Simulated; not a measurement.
The input, for the program:

```yaml
crystal:
  periodic: [false, false, false]
  atoms:
    - {symbol: Ti, position_ang: [0.000000, 0.000058, 0.488624]}
    - {symbol: N, position_ang: [0.000000, 0.006608, -1.386218]}
    - {symbol: H, position_ang: [0.000000, 0.775484, -2.042665]}
    - {symbol: H, position_ang: [0.000000, -0.870061, -1.898661]}
basis:
  gaussian: {orbitals: def2-SVP}
magnetization: {spin_polarized: false, initial_magnetization: 3}
correlation: {active_space: {ras: {orbitals: [4, 3, 38], electrons: 11, max_holes: 2, max_particles: 2}, fixed_orbitals: true}}
accuracy: high
scf: {lower_state_search: off}
frozen_core: true
```

```sh
$ dft run in.yaml --threads 1 --pin off --events-out ev --progress --plain --max-ram 2393MiB
```

Problem. What does the program do with this input?

Solution. Refused. The input was made wrong on purpose (unknown input key), so the run isn't a sound calculation of what was asked.
```
Error: YAML parse error: error: line 14 column 1: unknown field `frozen_core`, expected one of crystal, accuracy, basis, kpoints, hamiltonian, magnetization, projection, total_charge, correlation, batch, efield, external_charges, scf, relax, neb, saddle, md, ramp, phonons, dielectric, real_time, elastic, magnetic_configurations, gw, evaluate, workflow, output, checkpoint, execution
  --> <input>:14:1
   |
12 | accuracy: high
13 | scf: {lower_state_search: off}
14 | frozen_core: true
   | ^ unknown field `frozen_core`, expected one of crystal, accuracy, basis, kpoints, hamiltonian, magnetization, projection, total_charge, correlation, batch, efield, external_charges, scf, relax, neb, saddle, md, ramp, phonons, dielectric, real_time, elastic, magnetic_configurations, gw, evaluate, workflow, output, checkpoint, execution
```

Cost: the run behind this (4 atoms in its input) lasted 0.03 s of wall time on one thread of Arm Neoverse V2. The host was shared, and the program was a development build.
